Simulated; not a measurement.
C₃H₃ClO (`C#CC(O)Cl`), relaxed with RKS PBE0-D4/def2-TZVP from a PBE-D4/def2-SVP geometry. The force threshold is 0.005 eV/Å; the program also tests the step.

Total charge 0; spin multiplicity 1.

Start:

```xyz
8

C     0.894   -1.613    0.492
C     0.321   -0.650    0.005
C    -0.410    0.505   -0.509
O    -1.278    1.069    0.400
Cl    0.854    1.734   -1.129
H     1.410   -2.466    0.911
H    -0.993    0.255   -1.417
H    -0.798    1.166    1.247
```

Q: How much energy does the relaxation release, and in how many steps? (Estimate.)

A: Computed: 0.07 eV, in 11 steps, 1 of them rejected.

Q: Which bonds change most? (Estimate.)

A: Computed: C3–Cl5 from 1.869 to 1.822 Å; C1–C2 from 1.222 to 1.199 Å; C3–H7 from 1.107 to 1.089 Å; C1–H6 from 1.081 to 1.065 Å.

Q: Give the relaxed structure. (Estimate.)

A: the program gave:
```xyz
8

C     0.888   -1.600    0.479
C     0.322   -0.649    0.017
C    -0.395    0.500   -0.507
O    -1.264    1.068    0.393
Cl    0.832    1.705   -1.107
H     1.396   -2.444    0.883
H    -0.973    0.238   -1.392
H    -0.807    1.183    1.234
```

Wall-clock times of runs on this molecule (8 atoms): PBE0-D4/def2-SVP single point, 1.1 s; PBE0-D4/def2-TZVP relaxation, 52 s; PBE0-D4/def2-TZVP vibrational analysis, 2.2 min. They ran on 2 threads of Arm Neoverse V2. The hosts were shared, and the program was a development build.
